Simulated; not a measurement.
**What a trial cell of Al2Pd relaxes into**

The calculation used DFT PBE, scalar-relativistic, plane waves, PAW. Cutoff 420 eV, Γ-centred k mesh, Gaussian smearing, no spin polarisation in the final step.

The start puts Al2Pd on the cubic Laves (C15) structure type (Fd-3m, No. 227), with Pd in place of Mg, Al in place of Cu, at a guessed volume.

```
Al Pd
1.0
     0.00000    3.72282    3.72282
     3.72282    0.00000    3.72282
     3.72282    3.72282    0.00000
Al Pd
4 2
Direct
  0.62500 0.62500 0.62500
  0.12500 0.62500 0.62500
  0.62500 0.62500 0.12500
  0.62500 0.12500 0.62500
  0.00000 0.00000 0.00000
  0.25000 0.25000 0.25000
```

Cell and atoms relax at zero pressure; the relaxation can't lower the symmetry of the start. After a coarse first stage the cell is made exact in the group found at 0.06 Å.

Energies over the elements count from the elements' standard structures at the same level, with no empirical corrections.

Task: What does it relax into?

Result: It keeps Fd-3m (No. 227). The result has the cubic Laves (C15) structure. Conventional cell: a = 7.217 Å. Al has 6 Al at 2.55 Å and 6 Pd at 2.99 Å; Pd is coordinated by 12 Al at 2.99 Å and 4 Pd at 3.13 Å.

```cif
data_structure
_symmetry_space_group_name_H-M 'Fd-3m:1'
_symmetry_Int_Tables_number 227
_cell_length_a 7.2172
_cell_length_b 7.2172
_cell_length_c 7.2172
_cell_angle_alpha 90.000
_cell_angle_beta 90.000
_cell_angle_gamma 90.000
_cell_volume 375.93
loop_
_atom_site_label
_atom_site_type_symbol
_atom_site_symmetry_multiplicity
_atom_site_Wyckoff_symbol
_atom_site_fract_x
_atom_site_fract_y
_atom_site_fract_z
_atom_site_occupancy
Al1 Al 16 c 0.12500 0.12500 0.12500 1
Pd1 Pd 8 b 0.00000 0.00000 0.50000 1
```

Task: What are its volume, energy, density and gap?

Result: The volume per atom is 15.66 Å³. The density is 5.67 g/cm³, the energy over the elements is -0.16 eV/atom and the gap on the 10×10×10 mesh is 0 eV (a metal).

The final run used a 10×10×10 mesh on its 6-atom cell and 0.10 eV smearing. For metals, differences of a few meV/atom aren't resolved. Symmetry constrained the relaxation, so the result can be a saddle point.

Cost: 3 runs of about 0.25 core-minutes in all, on AMD EPYC 9R14 (Zen 4) (shared hosts).